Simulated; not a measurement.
Molecular dynamics of BClH4O

Input:

```yaml
crystal:
  periodic: [false, false, false]
  atoms:
    - { symbol: B, position_ang: [0.079009, 0.24035, 0.027661] }
    - { symbol: Cl, position_ang: [0.054061, -0.183771, 2.191754] }
    - { symbol: O, position_ang: [1.321296, 0.051888, -0.516513] }
    - { symbol: H, position_ang: [1.379364, -0.819409, -0.951718] }
    - { symbol: H, position_ang: [-0.975295, -0.204737, -0.326699] }
    - { symbol: H, position_ang: [-0.05564, 1.531312, 0.281831] }
    - { symbol: H, position_ang: [0.035005, 1.102668, 1.180083] }
basis:
  gaussian: { orbitals: "6-31G*" }
hamiltonian:
  xc: pbe
  dispersion: d4
md:
  timestep: 0.5
  n_steps: 200
  ensemble: nve
  temperature: 300.0
  initial_velocities: maxwell_boltzmann
  seed: 10005
```

Run as:

```bash
$ dft run input.yaml --threads 1 --pin off --max-ram 2048MiB --backend cpu --events-out ev --progress --plain --runs-dir out
```

It starts at the highest image of a converged band, a first-order saddle point between two minima.

Output, in part (step lines, the closing report, with atoms numbered from 0):

```
md step     0: t =     0.00 fs  T =   300.0 K  F+E_penalty+E_count = -15301.86913838 eV  E_kin = 0.193890 eV  conserved = -15301.67524838 eV  (24 SCF iters)
[... lines left out ...]
Total energy: -15302.76162890 eV, -562.3661172777 hartree
Atom 0 at     0.248895    -0.551725     0.276654 Å, force     1.374642     1.441764     1.612064 eV/Å
Atom 1 at     0.035116    -0.266458     2.185733 Å, force     0.620132     0.074183    -2.166378 eV/Å
Atom 2 at     1.171966     0.066327    -0.481104 Å, force     0.234331     0.784088     1.457628 eV/Å
Atom 3 at     1.367962     0.147205    -1.429066 Å, force    -0.623365    -0.618935     0.066845 eV/Å
Atom 4 at    -0.451287    -1.365393    -0.030410 Å, force    -1.605710    -1.681168    -0.970202 eV/Å
Atom 5 at     0.326604     7.298631    -0.450122 Å, force     0.016998    -0.358100    -0.286777 eV/Å
Atom 6 at     0.354697     6.702591    -0.927430 Å, force    -0.017028     0.358169     0.286820 eV/Å
Dipole moment:     0.146766    -0.000049    -0.793264 e Å
```

The steps, from the saved trajectory:

```csv
time (fs),T (K),potential energy less start (eV),conserved less start (meV/atom)
0,300,0.000,0.00
3,197,0.067,0.08
6,179,0.079,0.06
9,211,0.058,0.06
12,286,0.009,0.05
15,377,-0.049,0.08
18,580,-0.181,0.06
21,843,-0.351,0.08
24,1216,-0.591,0.06
27,1623,-0.855,0.01
30,1896,-1.032,0.00
33,1997,-1.097,-0.01
36,1974,-1.082,0.08
39,2115,-1.173,-0.02
42,2129,-1.183,-0.02
45,2036,-1.122,0.02
48,2004,-1.101,0.05
51,1988,-1.091,-0.04
54,1647,-0.870,0.05
57,1398,-0.709,0.05
60,1360,-0.685,0.09
63,1591,-0.834,0.02
66,1778,-0.955,0.01
69,1905,-1.037,0.03
72,2184,-1.218,-0.02
75,2474,-1.406,-0.16
78,2075,-1.148,-0.06
81,1376,-0.694,0.13
84,1376,-0.695,0.01
87,1896,-1.032,0.03
90,2450,-1.391,-0.21
93,2058,-1.136,0.08
96,1956,-1.071,-0.09
99,1715,-0.914,0.10
```

All steps were run. The conserved energy stayed within 0.25 meV per atom of its start (net change 0.056 meV per atom), so the integration is sound. The kinetic energy rose, since the run started high on the potential surface and went downhill. It ends in pieces (BClH2O + H2), so much of that is their flight and rotation, not heat. A run of 0.1 ps of so small a system gives no equilibrium averages. The orbitals stay closed-shell, which can raise the energy where a bond breaks towards radicals; this wasn't checked here.

Between its relaxed ends the band would form B1–H6, Cl2–H7 and break B1–Cl2, H6–H7. These pairs go: B1–H6 1.32 → 7.88 Å, Cl2–H7 1.64 → 7.64 Å, B1–Cl2 2.21 → 1.94 Å, H6–H7 1.00 → 0.76 Å. In the last frame they stand as before the step (other bonds may differ from the relaxed reactants and products). It ends as BClH2O + H2. Pairs count as bonded within 1.25 times the sum of covalent radii (0.12 Å more for H–H).

Last frame:

```xyz
7
Properties=species:S:1:pos:R:3
B 0.249 -0.552 0.277
Cl 0.035 -0.267 2.186
O 1.172 0.066 -0.481
H 1.368 0.147 -1.429
H -0.451 -1.365 -0.030
H 0.327 7.299 -0.450
H 0.355 6.703 -0.927
```

Time of the run: 3.9 min on 1 thread of Arm Neoverse V1, with other jobs on the host, peak memory 0.098 GiB.
